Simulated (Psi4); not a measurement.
# OMP2/cc-pVTZ (density fitting for correlation) run of BOF (fluoro(oxo)borane)

What is the vertical singlet–triplet gap of BOF (fluoro(oxo)borane) at OMP2/cc-pVTZ (density fitting for correlation)? 

The results are computed with Psi4 1.11.

## (1) The structure to begin with

The species is BOF (3 atoms), meant as a singlet with charge 0. SMILES: `O=BF`. The coordinates come from a PBE0-D4/def2-TZVP relaxation.

Bond lengths: O1–B2 1.206 Å, B2–F3 1.282 Å. Angles: O1–B2–F3 180.0°.

## (2) The energy at OMP2/cc-pVTZ (density fitting for correlation)

Contents of input.inp:

```
memory 1600 MB

molecule m {
  0 1
  O      0.983100    -0.565100     0.479900
  B      0.020300    -0.011600     0.009900
  F     -1.003400     0.576800    -0.489800
  symmetry c1
}

set basis cc-pVTZ
set puream true
set e_convergence 1e-09
set d_convergence 1e-08
set scf_type pk
set num_frozen_docc 3

e, wfn = energy('omp2', return_wfn=True)
print_variables()
```

On the command line:

```
$ psi4 -n 1 input.inp input.out
```

input.out:

```text
[...]
  Running in c1 symmetry.
[...]
  Nuclear repulsion =   51.438950129702292
[...]
  Multiplicity = 1
[...]
  Nalpha       = 11
  Nbeta        = 11
[...]
    Number of basis functions: 90
[...]
   @RHF iter   1:  -199.02472867438297   -9.73596e-01   6.67204e-03 ADIIS/DIIS
[...]
   @RHF iter  11:  -199.15555154057387   -1.84741e-12   3.25824e-09 DIIS
[...]
    Orbital Energies [Eh]
    ---------------------
    Doubly Occupied:
       1A    -26.393024     2A    -20.562470     3A     -7.715139
       4A     -1.706641     5A     -1.336577     6A     -0.852759
       7A     -0.765905     8A     -0.765905     9A     -0.632992
      10A     -0.523165    11A     -0.523165
[...]
  @RHF Final Energy:  -199.15555154057387
   => Energetics <=
    Nuclear Repulsion Energy =             51.4389501297022917
    One-Electron Energy =                -377.6335145764668368
    Two-Electron Energy =                 127.0390129061906777
    Total Energy =                       -199.1555515405738674
[...]
 Multipole Moments:
 ------------------------------------------------------------------------------------
     Multipole            Electronic (a.u.)      Nuclear  (a.u.)        Total (a.u.)
 ------------------------------------------------------------------------------------
 L = 1.  Multiply by 2.5417464519 to convert [e a0] to [Debye]
 Dipole X            :          0.0000338            0.0000155            0.0000493
 Dipole Y            :         -0.0000018           -0.0000008           -0.0000027
 Dipole Z            :         -1.9456461            1.0067641           -0.9388820
 Magnitude           :                                                    0.9388820
[...]
	Warning: cc_lambda option is changed to TRUE
	For this residual convergence, default PCG convergence is:     1.00e-07
[...]
	DF-MP2 Total Energy (a.u.)         :  -199.72593031216130
[...]
	DF-MP2 Total Energy (a.u.)         :  -199.73524457145061
[...]
	DF-OMP2 Total Energy (a.u.)        :  -199.73524457145106
[...]
```

It took 15 s on 1 thread of AMD EPYC 7R43 (Zen 3), shared host; peak memory 0.33 GiB.

## (3) The triplet

Contents of job.py:

```python
import psi4

psi4.set_memory('1600 MB')
psi4.set_num_threads(1)
psi4.set_output_file('bfo.out', False)

molecule = psi4.geometry("""
0 3
O      1.85778975    -1.06788423     0.90687957
B      0.03836144    -0.02192082     0.01870829
F     -1.89615119     1.08999403    -0.92558786
units au
symmetry c1
""")

psi4.set_options({
    'basis': 'cc-pVTZ',
    'reference': 'uhf',
    'puream': True,
    'e_convergence': 1e-09,
    'd_convergence': 1e-08,
    'scf_type': 'pk',
    'num_frozen_docc': 3,
    'maxiter': 100,
})

result = psi4.energy('omp2')
print(f'total energy {result:.8f} hartree = {result * 27.211386:.5f} eV')
```

On the command line:

```
$ python job.py
```

bfo.out:

```text
[...]
  Running in c1 symmetry.
[...]
  Nuclear repulsion =   51.438950188684615
[...]
  Multiplicity = 3
[...]
  Nalpha       = 12
  Nbeta        = 10
[...]
    Number of basis functions: 90
[...]
   @UHF iter   1:  -198.84883207859315   -7.97699e-01   3.55043e-03 DIIS/ADIIS
[...]
   @UHF iter  18:  -198.90012669489977   -6.65068e-12   9.46047e-09 DIIS
[...]
   @S^2 Observed:                2.005811864E+00
[...]
    Orbital Energies [Eh]
    ---------------------
    Alpha Occupied:
       1A    -26.374498     2A    -20.740674     3A     -7.796113
       4A     -1.701876     5A     -1.565632     6A     -0.854151
       7A     -0.811701     8A     -0.803948     9A     -0.755537
      10A     -0.721189    11A     -0.677619    12A     -0.187681
    Alpha Virtual:
      13A      0.085490    14A      0.104244    15A      0.212155
      16A      0.276390    17A      0.287261    18A      0.362212
      19A      0.473790    20A      0.473867    21A      0.688324
      22A      0.732181    23A      0.760215    24A      0.769815
      25A      0.805846    26A      0.819803    27A      1.048489
[...]
  @UHF Final Energy:  -198.90012669489977
   => Energetics <=
    Nuclear Repulsion Energy =             51.4389501886846148
    One-Electron Energy =                -376.0668441277115335
    Two-Electron Energy =                 125.7277672441271648
    Total Energy =                       -198.9001266948997682
  UHF NO Occupations:
  HONO-2 :   10  A 1.9983684
  HONO-1 :   11  A 1.0000000
[...]
 Multipole Moments:
 ------------------------------------------------------------------------------------
     Multipole            Electronic (a.u.)      Nuclear  (a.u.)        Total (a.u.)
 ------------------------------------------------------------------------------------
 L = 1.  Multiply by 2.5417464519 to convert [e a0] to [Debye]
 Dipole X            :          0.0028194            0.0000155            0.0028349
 Dipole Y            :          0.0001249           -0.0000008            0.0001241
 Dipole Z            :         -0.7200484            1.0067641            0.2867157
 Magnitude           :                                                    0.2867297
[...]
	Warning: cc_lambda option is changed to TRUE
	For this residual convergence, default PCG convergence is:     1.00e-07
[...]
	DF-SCS-MP2 Total Energy (a.u.)     :  -199.40112405707583
	DF-SOS-MP2 Total Energy (a.u.)     :  -199.39283337679188
[...]
	DF-SCS-OMP2 Total Energy (a.u.)    :  -199.40890205915508
	DF-SOS-OMP2 Total Energy (a.u.)    :  -199.36031541030005
	DF-SCS(N)-OMP2 Total Energy (a.u.) :  -199.14384373134914
[...]
	DF-OMP2 Total Energy (a.u.)        :  -199.42724049273258
[...]
```

Standard output:

```text
total energy -199.42724049 hartree = -5426.69162 eV
```

It took 47 s on 1 thread of AMD EPYC 7R43 (Zen 3), shared host; peak memory 0.34 GiB.

## (4) Summary of results

At OMP2/cc-pVTZ (density fitting for correlation), 3 core orbitals frozen:

| quantity | value |
| --- | --- |
| singlet: total energy | -199.73524 Eh |
| singlet: HOMO energy (Hartree–Fock orbitals) | -14.24 eV |
| singlet: LUMO energy (Hartree–Fock orbitals) | 2.98 eV |
| singlet: HOMO–LUMO gap (Hartree–Fock orbitals) | 17.21 eV |
| singlet: correlation energy (3 core orbitals frozen) | -579.7 mEh |
| triplet: total energy | -199.42724 Eh |
| triplet: HOMO energy (Hartree–Fock orbitals) (highest over α and β) | -5.11 eV |
| triplet: LUMO energy (Hartree–Fock orbitals) (lowest over α and β) | -1.98 eV |
| triplet: correlation energy (3 core orbitals frozen) | -527.1 mEh |
| triplet: ⟨S²⟩ of the reference determinant | 2.006 |
| vertical energy of the triplet above the singlet | 8.381 eV |

**Reading.** At this shape the triplet lies 8.38 eV (193 kcal/mol) above the singlet.
